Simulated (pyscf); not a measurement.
Thermochemistry of product channels of O=B–OH + SiH₄ on the singlet surface, in kcal/mol, from CCSD(T)/def2-TZVPP + ΔMP2(QZVPP) energies (ideal gas, 1 atm, RRHO with modes under 100 cm⁻¹ raised to 100, one conformer, R ln 2 for chiral ones without a mode under 150 cm⁻¹). Structures and frequencies: ωB97X-D3(BJ)/def2-SVP in PySCF. Correlated levels are frozen-core, on RHF or UHF. ΔMP2 is the change of the MP2 total energy from the triple- to the quadruple-zeta basis.

```json
[
 {"products": "HO–BH–O–SiH₃", "ΔE": "-45.5", "ΔH(298 K)": "-42.2", "ΔG(298 K)": "-32.9", "ΔG(600 K)": "-23.5"},
 {"products": "HO–B(OH)–SiH₃", "ΔE": "-16.3", "ΔH(298 K)": "-12.9", "ΔG(298 K)": "-3.9", "ΔG(600 K)": "+4.9"}
]
```

The channel to HO–B(OH)–SiH₃ turns unfavourable between 298 and 1200 K (ΔG from -3.9 kcal/mol to +21.2 kcal/mol). Its structure keeps a small imaginary mode (7i cm⁻¹), the nearly free turning of the silyl group. It was counted as chiral all the same, though this turning interconverts the mirror images, so its ΔG values are too low by RT ln 2.

These are energies of the channels, which say nothing of barriers. The CCSD(T) − MP2 part came from the unnamed code, without density fitting, on the same reference.
